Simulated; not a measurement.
Molecule: CHO, charge 0, multiplicity 2. It need not be the lowest isomer of its formula. 
Coordinates optimised at B3LYP-D3(BJ)/def2-TZVP:
```
C
O 1 1.1718
H 1 1.1249 2 124.43
```
Charge 0, spin multiplicity 2.

Quantity: vertical ionisation energy (to the singlet state of charge +1; each state is the SCF solution reached for its spin; for the singlet the Hartree-Fock reference is unstable and T1 is 0.023), in eV. Valence correlation only, unless marked. Open shells are spin-unrestricted. No spin-orbit coupling. No relativistic terms. CBS marks a two-point X^-3 extrapolation of the correlation energy; Hartree-Fock from the larger set.

```
level                                 program  vertical ionisation energy (eV)
------------------------------------  -------  -------------------------------
SCS-MP2/aug-cc-pVDZ                   unnamed                             8.81
SCS-MP2/def2-QZVPPD                   unnamed                             8.98
CCSD/def2-QZVPPD                      unnamed                       (withheld)
CCSD(T)/CBS(aug-cc-pVTZ,aug-cc-pVQZ)  unnamed                             9.27
```

Q: Some entries are withheld; supply them.

A: 
- CCSD/def2-QZVPPD, vertical ionisation energy (eV): 9.34
